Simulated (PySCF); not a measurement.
Molecule: `CCN=C=O`, C$_{3}$H$_{5}$NO.

Structure with atom numbers: `[CH3:1][CH2:2][N:3]=[C:4]=[O:5]` (H(Xn): hydrogen on atom n).

Spin–spin couplings on one PBE0-D3(BJ)/def2-SVP geometry, PySCF, gas phase, non-relativistic, equivalent pairs averaged (spin–dipole term only in couplings to heteroatoms); isotopes 13C, 1H, 15N; basis pcJ-1.

Problem. How do the couplings (Hz) change with the functional? Times are CPU seconds on 1 thread of an Arm Neoverse V1, shared host; the GGAs took longer than the global hybrids here, which isn't the general rule, and the cause wasn't traced.

Solution. 
```tsv
functional	functions	1J(C2,H(C2))	1J(C1,H(C1))	1J(N3,C4)	1J(C1,C2)	1J(C2,N3)	2J(H(C2),H(C2))	2J(H(C1),H(C1))	core-s
HF	185	181.5	161.4	-75.2	65.4	-30.2	-33.4	-28.8	9.3
LDA	185	110.3	102.3	-58.7	19.8	-9.1	-11.4	-8.7	11
PBE	185	133.8	122.7	-60.1	29.6	-12.7	-15.2	-12.4	15
KT2	185	142.5	128.8	-48.5	20.4	-6.1	-20.7	-17.1	15
PBE0	185	139.4	126.7	-61.7	34.7	-15.4	-17.5	-14.6	13
B97-2	185	132.7	121.1	-60.5	34.3	-16.4	-15.6	-12.5	13
CAM-B3LYP	185	144.5	131.8	-64.1	36.2	-16.6	-17.7	-14.3	17
```
